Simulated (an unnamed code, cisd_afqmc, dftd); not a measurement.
System: C2H2Cl, charge 0, doublet. C2H2Cl (SMILES C(Cl)=[CH], doublet).
B3LYP-D3(BJ)/def2-TZVP minimum from the unnamed code:
```
C
C 1 1.2939
H 2 1.0745 1 142.67
H 1 1.0812 2 125.45 3 180.00
Cl 1 1.7731 4 111.99 2 -180.00
```
Charge 0, spin multiplicity 2.

Property: enthalpy of formation at 298 K (by atomisation, with harmonic B3LYP-D3(BJ) thermal terms and the atoms' measured values of the G2/97 table; no spin-orbit terms), in kJ/mol. UHF or UKS for unpaired electrons; spin-orbit terms are left out. Correlated methods leave the cores frozen. Rows without X2C or -DK are non-relativistic. AFQMC is phaseless with a CISD trial state; ± is one standard error, without the phaseless bias. Outlying blocks are dropped, and bars are widened where a walk drifts. Over all cases where full CI ran beside it in this data, AFQMC minus full CI had a median of +0.1 mEh and passed +0.4 mEh in a tenth of the cases. CBS(X,Y): correlation extrapolated as X^-3, Hartree-Fock from the larger set (Q,5: extrapolated as (X+1)exp(-9√X)). A bracket is a step between two methods taken in the basis named. Functionals run without relativity, which enters their misses. Double hybrids freeze cores in their MP2 part. '+ core + X2C': CCSD(T) terms for core correlation (cc-pwCVTZ, 1s frozen past Ne) and scalar relativity (cc-pVTZ-DK). For partners of very few electrons the exact lower level stands in for a higher one. The UHF reference of C2H2Cl ([CH]=CCl, doublet) is spin-contaminated (<S^2> up to 0.20 over the pure value in the sets run).

| level | program | enthalpy of formation at 298 K (kJ/mol) | difference against the last row |
|---|---|---|---|
| HF/CBS(cc-pV(Q+d)Z,cc-pV(5+d)Z) | unnamed code | 761.8 | 493.6 |
| r2SCAN-D4/def2-TZVPD | unnamed code + dftd4 | 241.0 | -27.2 |
| B2GP-PLYP/def2-TZVPD | unnamed code | 300.0 | 31.8 |
| CCSD/cc-pV(Q+d)Z | unnamed code | 339.5 | 71.3 |
| CCSD(T)/cc-pV(T+d)Z | unnamed code | 332.0 | 63.8 |
| CCSD(T)/aug-cc-pV(Q+d)Z | unnamed code | 295.1 | 26.9 |
| CCSD(T)/CBS(cc-pV(Q+d)Z,cc-pV(5+d)Z) | unnamed code | 279.5 | 11.3 |
| AFQMC/CISD/cc-pV(D+d)Z | cisd_afqmc | 425.5 ± 1.2 | 157.3 |
| CCSD(T)/CBS(cc-pV(Q+d)Z,cc-pV(5+d)Z) + [AFQMC/CISD - CCSD(T)]/cc-pV(D+d)Z + core + X2C | unnamed code + cisd_afqmc | 268.1 ± 1.2 | -0.1 |
| CCSD(T)/CBS(cc-pV(Q+d)Z,cc-pV(5+d)Z) + [CCSDT(Q) - CCSD(T)]/cc-pV(D+d)Z + core + X2C | unnamed code | 268.2 | 0.0 |
